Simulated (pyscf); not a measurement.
H₁₈Si₁₁ (SMILES [SiH3][SiH2][Si]12[SiH2][SiH]3[SiH2][SiH]([SiH2][SiH]1[SiH2]3)[SiH2]2) → H₁₂Si₉ (SMILES [SiH2]1[Si]2=[Si]3[SiH2][SiH]1[SiH2][SiH]([SiH2]2)[SiH2]3) + H₃Si–SiH₃ (SMILES [SiH3][SiH3]) (elimination; singlet surface; Si–Si, H–Si broken, H–Si formed). PySCF, gas phase, ωB97X-D3(BJ)/def2-SVP geometries. Energies in kJ/mol from the reactant's lowest minimum found.

| level | barrier | reaction energy |
|---|---|---|
| ωB97X-D3(BJ)/def2-TZVP | ___ | ___ |
| B3LYP-D3(BJ)/def2-TZVP | 232.8 | +232.3 |
| PBE0-D3(BJ)/def2-TZVP | 223.7 | +249.0 |
| M06-2X/def2-TZVP | ___ | +238.5 |
| ωB97M-D3(BJ)/def2-TZVP | 232.2 | +239.1 |
| HF/def2-TZVP | 309.2 | +246.1 |

Problem. Fill in the missing entries.

Solution. 
- ωB97X-D3(BJ)/def2-TZVP, barrier: 243.1
- ωB97X-D3(BJ)/def2-TZVP, reaction energy: +256.7
- M06-2X/def2-TZVP, barrier: 229.2

On the product side the descent ends in an adduct with a Si–Si, H–Si contact, 37.7 kJ/mol under the separated species and 24.1 kJ/mol under the saddle at ωB97X-D3(BJ)/def2-TZVP. At ωB97X-D3(BJ)/def2-TZVP, PBE0-D3(BJ), M06-2X, ωB97M-D3(BJ) the saddle lies under the separated products, which points to a path from their complex (located at ωB97X-D3(BJ) alone), and parting the products costs more than the saddle. What is counted as broken (H–Si) persists as a longer contact in the product adduct; parting that adduct is a step of its own. One saddle was located; it need not be the lowest between these sides. One closed-shell reference is unstable to symmetry breaking; treat the single-reference values with care. The nine-atom cage is a hydrogen-capped model of the (100) dimer, relaxed without constraints.
